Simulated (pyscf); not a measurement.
# Four-centre exchange: alane (AlH₃) + ammonia (NH₃) → alane (AlH₃) + ammonia (NH₃)

Gas phase, singlet surface, charge 0. Bonds broken: Al1–H6, H2–N5. Bonds formed: Al1–H2, N5–H6. Optimised with ωB97X-D3(BJ)/def2-SVP in PySCF. Correlated levels are frozen-core, on RHF or UHF. ΔMP2 is the change of the MP2 total energy from the triple- to the quadruple-zeta basis.

Transition state (Å):

```xyz
8

Al     0.7838     0.6166    -0.3197
H     -1.3080    -0.2770    -0.8920
H      1.0112     1.9402    -1.1372
H      1.7876    -0.5691    -0.0784
N     -0.8627     0.4342     0.4598
H     -0.2259     1.1641     1.7148
H     -1.1460    -0.3673     1.0184
H     -1.6075     1.1234     0.3873
```

One imaginary mode, 1518i cm⁻¹; descent along it reached the two sides named, in the forms told below.

| bond | change | reactant side (Å) | saddle | product side |
|---|---|---|---|---|
| Al1–H6 | breaks | 1.605 | 2.336 | 2.6 |
| H2–N5 | breaks | 1.022 | 1.591 | 2.8 |
| Al1–H2 | forms | 2.6 | 2.346 | 1.605 |
| N5–H6 | forms | 2.8 | 1.585 | 1.022 |

Electronic energies relative to the separated reactants (kJ/mol):

```csv
level,barrier,reaction energy,reverse barrier
ωB97X-D3(BJ)/def2-TZVP,344.4,0.0,344.4
PBE/def2-TZVP,277.2,0.0,277.2
r²SCAN/def2-TZVP,291.1,0.0,291.1
B3LYP-D3(BJ)/def2-TZVP,305.3,0.0,305.3
PBE0-D3(BJ)/def2-TZVP,310.1,0.0,310.1
M06-2X/def2-TZVP,325.9,0.0,325.9
ωB97M-D3(BJ)/def2-TZVP,333.5,0.0,333.5
HF/def2-TZVP,436.4,0.0,436.4
MP2/def2-QZVPP,337.2,0.0,337.2
CCSD/def2-TZVPP,345.5,0.0,345.5
CCSD(T)/def2-TZVPP,321.5,0.0,321.5
CCSD(T)/def2-TZVPP + ΔMP2(QZVPP),318.8,0.0,318.8
```

With CCSD(T)/def2-TZVPP + ΔMP2(QZVPP) energies and thermal terms (ideal gas, 1 atm, RRHO with modes under 100 cm⁻¹ raised to 100, one conformer, R ln 2 for rigid chiral ones), in kJ/mol:

```
T (K)    ΔH‡    ΔG‡   ΔH   ΔG
-----  -----  -----  ---  ---
298    304.0  344.5  0.0  0.0
600    306.6  384.9  0.0  0.0
900    311.3  423.1  0.0  0.0
1200   315.9  459.6  0.0  0.0
```

On the reactant side the descent ends in an adduct with a Al–N contact, 135.2 kJ/mol under the separated species and 479.7 kJ/mol under the saddle at ωB97X-D3(BJ)/def2-TZVP. On the product side the descent ends in an adduct with a Al–N contact, 135.3 kJ/mol under the separated species and 479.7 kJ/mol under the saddle at ωB97X-D3(BJ)/def2-TZVP. The same reactants have a lower exit, to H₂N–AlH₂ + H₂ (barrier +5.1 kJ/mol at ωB97M-D3(BJ), against +333.5 kJ/mol here). This is the saddle that the search found; another between the same sides may lie lower. One closed-shell reference is unstable to symmetry breaking; treat the single-reference values with care. The CCSD(T) − MP2 part came from the unnamed code, without density fitting, on the same reference.
